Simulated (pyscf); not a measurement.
HO–Hf(Cl)(Cl)–Cl + ammonia (NH₃) → water (H₂O) + H₂N–Hf(Cl)(Cl)–Cl, a four-centre exchange (singlet surface; Hf–O, H–N broken, H–O, Hf–N formed). Optimised with ωB97X-D3(BJ)/def2-SVP in PySCF. Energies in kcal/mol from the separated reactants.

Small-basis levels: PySCF, no dispersion term, spherical d functions. 

Quick MP2/6-31G*+LANL2DZ single points give ΔE‡ = 7.0 kcal/mol and ΔE = +20.5 kcal/mol. What does ωB97M-D3(BJ)/def2-TZVP give, and how far is the quick result from it?

ωB97M-D3(BJ)/def2-TZVP gives ΔE‡ = 9.2 kcal/mol and ΔE = +17.2 kcal/mol. MP2/6-31G*+LANL2DZ lies 2.2 kcal/mol under it in the barrier and 3.3 kcal/mol over it in the reaction energy, so on this step it does not hold to within 3.0 kcal/mol. ωB97M-D3(BJ)/def2-TZVP has limits of its own. On the reactant side the descent ends in an adduct with a Hf–N contact (not fully relaxed), 26.3 kcal/mol under the separated species and 32.6 kcal/mol under the saddle at ωB97X-D3(BJ)/def2-TZVP. On the product side the descent ends in an adduct with a Hf–O contact, 21.1 kcal/mol under the separated species and 11.1 kcal/mol under the saddle at ωB97X-D3(BJ)/def2-TZVP. At ωB97M-D3(BJ) the saddle lies under the separated products, which points to a path from their complex (located at ωB97X-D3(BJ) alone), and parting the products costs more than the saddle. What is counted as formed (Hf–N) is already present as a longer contact in the reactant adduct; forming that adduct is a step of its own. What is counted as broken (Hf–O) persists as a longer contact in the product adduct; parting that adduct is a step of its own. At ωB97X-D3(BJ) the barrier from the zero used here is 6.4 kcal/mol. This is the saddle that the search found; another between the same sides may lie lower. Elements past Kr carry the def2 core potentials, without spin-orbit coupling.
